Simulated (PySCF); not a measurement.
Isomers of C4H5NS, one GFN2-xTB conformer each. Single-point energies are computed at PBE0/pcSseg-1 (PySCF, gas phase, no added dispersion term), electronic only.

Question: Rank them by PBE0/pcSseg-1 energy, lowest first (kJ/mol).
A. `Cc1ccns1` (5-methyl-isothiazole)
B. 5-methylthiazole, `Cc1cncs1`
C. 4-methylisothiazole, `Cc1cnsc1`
D. 2-methylthiazole, `c1(C)nccs1`
E. `NC1=CSC=C1`
F. 4-methylthiazole (`Cc1cscn1`)
G. `[CH3:1][S:2]/[CH:3]=[CH:4]/[C:5]#[N:6]` with C1–S2–C3–C4 0°
H. `Nc1cccs1`

Answer: D (0.0), F (3.0), B (7.7), E (25.5), A (27.1), C (30.5), H (30.7), G (98.4).

As drawn, the lowest has an aromatic ring, which the highest lacks; the highest has a C≡N group and a C=C bond outside aromatic rings, which the lowest lacks. Neighbours about 10 kJ/mol apart or less (Cc1nccs1 and Cc1cscn1; Cc1cscn1 and Cc1cncs1; Nc1ccsc1 and Cc1ccns1; Cc1ccns1 and Cc1cnsc1; others) can change places with a better method, another conformer or zero-point energy. GFN2-xTB itself gives, in the same order: 0.0, 2.9, 5.9, 53.4, 16.4, 16.6, 54.5, 173.9. Both levels put the same isomer lowest; measured from each level's own lowest isomer, the values differ by up to 75.5 kJ/mol (CS/C=C/C#N: 173.9 against 98.4).

Question: Which frontier levels, dipoles and rotational constants go with these structures?

Answer: 
| SMILES | HOMO (eV, PBE0/pcSseg-1) | LUMO (eV) | dipole (D) | A, B, C (MHz) |
| --- | --- | --- | --- | --- |
| Cc1nccs1 | -7.03 | -0.69 | 1.15 | 5316, 3320, 2070 |
| Cc1cscn1 | -7.07 | -0.69 | 1.19 | 7439, 2537, 1914 |
| Cc1cncs1 | -7.09 | -0.72 | 2.01 | 5379, 3231, 2044 |
| Nc1ccsc1 | -5.78 | -0.09 | 1.95 | 7202, 2536, 1879 |
| Cc1ccns1 | -7.48 | -0.79 | 2.99 | 5622, 3204, 2067 |
| Cc1cnsc1 | -7.34 | -0.77 | 2.80 | 7543, 2526, 1915 |
| Nc1cccs1 | -5.63 | 0.18 | 1.78 | 5321, 3279, 2032 |
| CS/C=C/C#N | -7.00 | -1.40 | 5.08 | 10362, 1279, 1147 |

Time and hardware: 8 timed runs behind this (PBE0/pcSseg-1 NMR shielding; inputs of 11 atoms) took 9.2 to 45 s of wall time each (median 12 s), on one thread (processor not recorded).
